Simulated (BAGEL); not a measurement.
# triplet C5H10: levels of theory compared

Aim: a comparison of 4 runs (UHF/STO-3G, ROHF/6-31G*, UHF/6-31G*, ROHF/cc-pVDZ) of triplet C5H10. 

The calculation is run with BAGEL 1.2.2.

## (1) The structure to begin with

C5H10: 15 atoms, total charge 0, spin state triplet. SMILES of the parent species: `CC=C(C)C`. Geometry: relaxed at PBE0-D4/def2-TZVP. That shape belongs to the parent species and isn't relaxed for this state.

Bond lengths: C1–C2 1.491 Å, C2–C3 1.333 Å, C3–C4 1.497 Å, C3–C5 1.496 Å, C1–H6 1.095 Å, C1–H7 1.095 Å, C1–H8 1.090 Å, C2–H9 1.089 Å, C4–H10 1.096 Å, C4–H11 1.096 Å, C4–H12 1.091 Å, C5–H13 1.095 Å, C5–H14 1.095 Å, C5–H15 1.089 Å. Some angles: C1–C2–C3 128.2°, C2–C3–C4 120.8°, C2–C3–C5 124.8°, C4–C3–C5 114.4°, C1–C2–H9 115.0°, C3–C2–H9 116.8°, C2–C1–H6 110.8°, C2–C1–H7 110.8°, C2–C1–H8 113.1°, C3–C4–H10 111.0°.

## (2) A single-point energy at UHF/STO-3G (density fitting with cc-pvqz-jkfit) (run 1)

input.json reads:

```json
{ "bagel" : [

{
  "title" : "molecule",
  "basis" : "sto-3g",
  "df_basis" : "cc-pvqz-jkfit",
  "angstrom" : true,
  "geometry" : [
    { "atom" : "C", "xyz" : [   -1.626120,    0.179450,    1.330020 ] },
    { "atom" : "C", "xyz" : [   -0.305100,   -0.372530,    0.915100 ] },
    { "atom" : "C", "xyz" : [    0.384760,   -0.114360,   -0.196450 ] },
    { "atom" : "C", "xyz" : [    1.708560,   -0.768260,   -0.446310 ] },
    { "atom" : "C", "xyz" : [   -0.059710,    0.816790,   -1.279750 ] },
    { "atom" : "H", "xyz" : [   -2.356300,   -0.624270,    1.471640 ] },
    { "atom" : "H", "xyz" : [   -1.546020,    0.698280,    2.291000 ] },
    { "atom" : "H", "xyz" : [   -2.042380,    0.881800,    0.608110 ] },
    { "atom" : "H", "xyz" : [    0.141130,   -1.073930,    1.618460 ] },
    { "atom" : "H", "xyz" : [    1.689940,   -1.348680,   -1.375470 ] },
    { "atom" : "H", "xyz" : [    2.499640,   -0.019340,   -0.564270 ] },
    { "atom" : "H", "xyz" : [    1.989830,   -1.436860,    0.368650 ] },
    { "atom" : "H", "xyz" : [    0.676860,    1.614650,   -1.424320 ] },
    { "atom" : "H", "xyz" : [   -0.131040,    0.285520,   -2.235080 ] },
    { "atom" : "H", "xyz" : [   -1.024030,    1.281750,   -1.081320 ] }
  ]
},
{ "title" : "uhf", "nopen" : 2 },
{ "title" : "print", "file" : "orbitals.molden", "orbitals" : true }

]}
```

Started as:

```sh
$ BAGEL_NUM_THREADS=1 BAGEL input.json > input.out
```

The program printed:

```text
* using 1 threads per process

  ===============================================================
  ===============================================================

  *** Geometry ***

  { "atom" : "C", "xyz" : [     -3.072921,      0.339111,      2.513374 ] },
  { "atom" : "C", "xyz" : [     -0.576555,     -0.703980,      1.729288 ] },
  { "atom" : "C", "xyz" : [      0.727091,     -0.216109,     -0.371237 ] },
  { "atom" : "C", "xyz" : [      3.228710,     -1.451801,     -0.843404 ] },
  { "atom" : "C", "xyz" : [     -0.112836,      1.543509,     -2.418377 ] },
  { "atom" : "H", "xyz" : [     -4.452762,     -1.179699,      2.780997 ] },
  { "atom" : "H", "xyz" : [     -2.921554,      1.319558,      4.329363 ] },
  { "atom" : "H", "xyz" : [     -3.859539,      1.666360,      1.149161 ] },
  { "atom" : "H", "xyz" : [      0.266697,     -2.029434,      3.058446 ] },
  { "atom" : "H", "xyz" : [      3.193524,     -2.548636,     -2.599262 ] },
  { "atom" : "H", "xyz" : [      4.723635,     -0.036547,     -1.066316 ] },
  { "atom" : "H", "xyz" : [      3.760234,     -2.715272,      0.696648 ] },
  { "atom" : "H", "xyz" : [      1.279080,      3.051246,     -2.691575 ] },
  { "atom" : "H", "xyz" : [     -0.247630,      0.539555,     -4.223689 ] },
  { "atom" : "H", "xyz" : [     -1.935136,      2.422156,     -2.043399 ] },

  Number of auxiliary basis functions:     1040

  Since a DF basis is specified, we compute 2- and 3-index integrals:
    o Being stored without compression. Storage requirement is 0.010 GB

  Number of basis functions:       35
  Number of electrons      :       40

    * METHOD: MOLECULE                             1.72

  *** Open-shell HF ***

  === Nuclear Repulsion ===
   175.1962830288

      * DIIS with orbital gradients will be used.

  === UHF iteration (sto-3g) ===
      0       -192.63213575          0.01673962           0.15
      1       -192.68788169          0.00502226           0.17
      2       -192.69446615          0.00168465           0.19
      3       -192.69575636          0.00027933           0.16
      4       -192.69589591          0.00006884           0.15
      5       -192.69595166          0.00000637           0.16
      6       -192.69596354          0.00000309           0.15
      7       -192.69596783          0.00000150           0.15
      8       -192.69596851          0.00000081           0.15
      9       -192.69596855          0.00000043           0.15
     10       -192.69596856          0.00000006           0.15
     11       -192.69596856          0.00000001           0.15
     12       -192.69596856          0.00000001           0.15
    * SCF iteration converged.

    * S^2 (UHF) is 2.0236

    * Permanent dipole moment:
           (    0.011923,    -0.010661,     0.005649) a.u.

    * METHOD: UHF                                  2.19

    * METHOD: PRINT                                0.00

  ===============================================================
```

It took 4.2 s on 1 thread of Intel Xeon Platinum 8259CL at 2.50GHz (Skylake/Cascade Lake), shared host; peak memory 0.11 GiB.

## (3) A single-point energy at ROHF/6-31G(d) (density fitting with cc-pvqz-jkfit, spherical functions) (run 2)

input.json reads:

```json
{ "bagel": [

{
  "title": "molecule",
  "basis": "6-31gs.json",
  "df_basis": "cc-pvqz-jkfit",
  "angstrom": true,
  "geometry": [
    { "atom": "C", "xyz": [   -1.626120,    0.179450,    1.330020 ] },
    { "atom": "C", "xyz": [   -0.305100,   -0.372530,    0.915100 ] },
    { "atom": "C", "xyz": [    0.384760,   -0.114360,   -0.196450 ] },
    { "atom": "C", "xyz": [    1.708560,   -0.768260,   -0.446310 ] },
    { "atom": "C", "xyz": [   -0.059710,    0.816790,   -1.279750 ] },
    { "atom": "H", "xyz": [   -2.356300,   -0.624270,    1.471640 ] },
    { "atom": "H", "xyz": [   -1.546020,    0.698280,    2.291000 ] },
    { "atom": "H", "xyz": [   -2.042380,    0.881800,    0.608110 ] },
    { "atom": "H", "xyz": [    0.141130,   -1.073930,    1.618460 ] },
    { "atom": "H", "xyz": [    1.689940,   -1.348680,   -1.375470 ] },
    { "atom": "H", "xyz": [    2.499640,   -0.019340,   -0.564270 ] },
    { "atom": "H", "xyz": [    1.989830,   -1.436860,    0.368650 ] },
    { "atom": "H", "xyz": [    0.676860,    1.614650,   -1.424320 ] },
    { "atom": "H", "xyz": [   -0.131040,    0.285520,   -2.235080 ] },
    { "atom": "H", "xyz": [   -1.024030,    1.281750,   -1.081320 ] }
  ]
},
{
  "title": "rohf",
  "nopen": 2
},
{
  "title": "print",
  "file": "orbitals.molden",
  "orbitals": true
}

]}
```

The basis set 6-31G* is read from a file made from the Basis Set Exchange's data (not shown).

Started as:

```sh
$ BAGEL_NUM_THREADS=1 BAGEL input.json > input.out
```

The program printed:

```text
* using 1 threads per process

  ===============================================================
  ===============================================================

  *** Geometry ***

  { "atom" : "C", "xyz" : [     -3.072921,      0.339111,      2.513374 ] },
  { "atom" : "C", "xyz" : [     -0.576555,     -0.703980,      1.729288 ] },
  { "atom" : "C", "xyz" : [      0.727091,     -0.216109,     -0.371237 ] },
  { "atom" : "C", "xyz" : [      3.228710,     -1.451801,     -0.843404 ] },
  { "atom" : "C", "xyz" : [     -0.112836,      1.543509,     -2.418377 ] },
  { "atom" : "H", "xyz" : [     -4.452762,     -1.179699,      2.780997 ] },
  { "atom" : "H", "xyz" : [     -2.921554,      1.319558,      4.329363 ] },
  { "atom" : "H", "xyz" : [     -3.859539,      1.666360,      1.149161 ] },
  { "atom" : "H", "xyz" : [      0.266697,     -2.029434,      3.058446 ] },
  { "atom" : "H", "xyz" : [      3.193524,     -2.548636,     -2.599262 ] },
  { "atom" : "H", "xyz" : [      4.723635,     -0.036547,     -1.066316 ] },
  { "atom" : "H", "xyz" : [      3.760234,     -2.715272,      0.696648 ] },
  { "atom" : "H", "xyz" : [      1.279080,      3.051246,     -2.691575 ] },
  { "atom" : "H", "xyz" : [     -0.247630,      0.539555,     -4.223689 ] },
  { "atom" : "H", "xyz" : [     -1.935136,      2.422156,     -2.043399 ] },

  Number of auxiliary basis functions:     1040

  Since a DF basis is specified, we compute 2- and 3-index integrals:
    o Being stored without compression. Storage requirement is 0.067 GB

  Number of basis functions:       90
  Number of electrons      :       40

    * METHOD: MOLECULE                             1.92

  *** Open-shell HF ***

  === Nuclear Repulsion ===
   175.1962830288

      * DIIS with orbital gradients will be used.

  === ROHF iteration (6-31gs.json) ===
      0       -194.83054386          0.02915795           0.48
      1       -194.97786493          0.01017802           0.45
      2       -194.99938294          0.00453375           0.45
      3       -195.00330507          0.00121101           0.47
      4       -195.00403109          0.00028534           0.45
      5       -195.00417805          0.00008745           0.45
      6       -195.00419652          0.00001313           0.45
      7       -195.00420481          0.00000493           0.47
      8       -195.00420575          0.00000164           0.45
      9       -195.00420589          0.00000035           0.45
     10       -195.00420597          0.00000010           0.45
     11       -195.00420598          0.00000005           0.45
     12       -195.00420598          0.00000001           0.45
     13       -195.00420599          0.00000001           0.45
    * SCF iteration converged.

    * S^2 (ROHF) is 2.0000

    * Permanent dipole moment:
           (    0.020721,    -0.003088,    -0.015727) a.u.

    * METHOD: ROHF                                 6.85

    * METHOD: PRINT                                0.02

  ===============================================================
```

It took 9.3 s on 1 thread of Intel Xeon Platinum 8259CL at 2.50GHz (Skylake/Cascade Lake), shared host; peak memory 0.24 GiB.

Run 3 isn't shown in full; the table further down has it.

## (4) A single-point energy at ROHF/cc-pVDZ (density fitting with cc-pvqz-jkfit) (run 4)

calc.json reads:

```json
{ "bagel" : [

{
  "title" : "molecule",
  "basis" : "cc-pvdz.json",
  "df_basis" : "cc-pvqz-jkfit",
  "angstrom" : "true",
  "geometry" : [
    { "atom" : "C", "xyz" : [   -1.626120,    0.179450,    1.330020 ] },
    { "atom" : "C", "xyz" : [   -0.305100,   -0.372530,    0.915100 ] },
    { "atom" : "C", "xyz" : [    0.384760,   -0.114360,   -0.196450 ] },
    { "atom" : "C", "xyz" : [    1.708560,   -0.768260,   -0.446310 ] },
    { "atom" : "C", "xyz" : [   -0.059710,    0.816790,   -1.279750 ] },
    { "atom" : "H", "xyz" : [   -2.356300,   -0.624270,    1.471640 ] },
    { "atom" : "H", "xyz" : [   -1.546020,    0.698280,    2.291000 ] },
    { "atom" : "H", "xyz" : [   -2.042380,    0.881800,    0.608110 ] },
    { "atom" : "H", "xyz" : [    0.141130,   -1.073930,    1.618460 ] },
    { "atom" : "H", "xyz" : [    1.689940,   -1.348680,   -1.375470 ] },
    { "atom" : "H", "xyz" : [    2.499640,   -0.019340,   -0.564270 ] },
    { "atom" : "H", "xyz" : [    1.989830,   -1.436860,    0.368650 ] },
    { "atom" : "H", "xyz" : [    0.676860,    1.614650,   -1.424320 ] },
    { "atom" : "H", "xyz" : [   -0.131040,    0.285520,   -2.235080 ] },
    { "atom" : "H", "xyz" : [   -1.024030,    1.281750,   -1.081320 ] }
  ]
},
{ "title" : "rohf", "nopen" : 2 },
{ "title" : "print", "file" : "orbitals.molden", "orbitals" : "true" }

]}
```

The basis set cc-pVDZ is read from a file made from the Basis Set Exchange's data (not shown).

Started as:

```sh
$ BAGEL_NUM_THREADS=1 BAGEL calc.json > calc.out
```

The program printed:

```text
* using 1 threads per process

  ===============================================================
  ===============================================================

  *** Geometry ***

  { "atom" : "C", "xyz" : [     -3.072921,      0.339111,      2.513374 ] },
  { "atom" : "C", "xyz" : [     -0.576555,     -0.703980,      1.729288 ] },
  { "atom" : "C", "xyz" : [      0.727091,     -0.216109,     -0.371237 ] },
  { "atom" : "C", "xyz" : [      3.228710,     -1.451801,     -0.843404 ] },
  { "atom" : "C", "xyz" : [     -0.112836,      1.543509,     -2.418377 ] },
  { "atom" : "H", "xyz" : [     -4.452762,     -1.179699,      2.780997 ] },
  { "atom" : "H", "xyz" : [     -2.921554,      1.319558,      4.329363 ] },
  { "atom" : "H", "xyz" : [     -3.859539,      1.666360,      1.149161 ] },
  { "atom" : "H", "xyz" : [      0.266697,     -2.029434,      3.058446 ] },
  { "atom" : "H", "xyz" : [      3.193524,     -2.548636,     -2.599262 ] },
  { "atom" : "H", "xyz" : [      4.723635,     -0.036547,     -1.066316 ] },
  { "atom" : "H", "xyz" : [      3.760234,     -2.715272,      0.696648 ] },
  { "atom" : "H", "xyz" : [      1.279080,      3.051246,     -2.691575 ] },
  { "atom" : "H", "xyz" : [     -0.247630,      0.539555,     -4.223689 ] },
  { "atom" : "H", "xyz" : [     -1.935136,      2.422156,     -2.043399 ] },

  Number of auxiliary basis functions:     1040

  Since a DF basis is specified, we compute 2- and 3-index integrals:
    o Being stored without compression. Storage requirement is 0.120 GB

  Number of basis functions:      120
  Number of electrons      :       40

    * METHOD: MOLECULE                             2.36

  *** Open-shell HF ***

  === Nuclear Repulsion ===
   175.1962830288

      * DIIS with orbital gradients will be used.

  === ROHF iteration (cc-pvdz.json) ===
      0       -194.78736792          0.02500607           0.67
      1       -194.98470271          0.01026639           0.64
      2       -195.01358046          0.00446315           0.64
      3       -195.01904130          0.00118372           0.64
      4       -195.01990534          0.00027646           0.64
      5       -195.02007840          0.00008089           0.67
      6       -195.02009502          0.00001363           0.64
      7       -195.02010625          0.00000441           0.64
      8       -195.02010782          0.00000169           0.64
      9       -195.02010795          0.00000039           0.64
     10       -195.02010808          0.00000010           0.64
     11       -195.02010813          0.00000004           0.64
     12       -195.02010812          0.00000001           0.64
     13       -195.02010813          0.00000001           0.64
    * SCF iteration converged.

    * S^2 (ROHF) is 2.0000

    * Permanent dipole moment:
           (    0.029666,    -0.011587,    -0.010717) a.u.

    * METHOD: ROHF                                 9.72

    * METHOD: PRINT                                0.03

  ===============================================================
```

Run time: 13 s. Hardware: 1 thread of Intel Xeon Platinum 8259CL at 2.50GHz (Skylake/Cascade Lake), shared host; peak memory 0.34 GiB.

## (5) Overview of the runs

```tsv
run	level	energy (Eh)	dipole moment (D)	⟨S²⟩	wall time
1	UHF/STO-3G (density fitting with cc-pvqz-jkfit)	-192.695969	0.04	2.024	4.2 s
2	ROHF/6-31G* (density fitting with cc-pvqz-jkfit, spherical functions)	-195.004206	0.07	2.000	9.3 s
3	UHF/6-31G* (density fitting with cc-pvqz-jkfit, spherical functions)	-195.013373	0.06	2.024	10 s
4	ROHF/cc-pVDZ (density fitting with cc-pvqz-jkfit)	-195.020108	0.09	2.000	13 s
```

## (6) Results

| quantity | value |
| --- | --- |
| run 4: total energy | -195.02011 Eh |
| run 4: dipole moment | 0.09 D |
| run 4: ⟨S²⟩ | 2.000 |

What this shows: The dipole moment (its size) runs from 0.04 D (UHF/STO-3G) to 0.09 D (ROHF/cc-pVDZ). The two ends differ in method and basis. In run 1 the basis is minimal, so the values are rough. All runs together took 36 s, the longest 13 s.
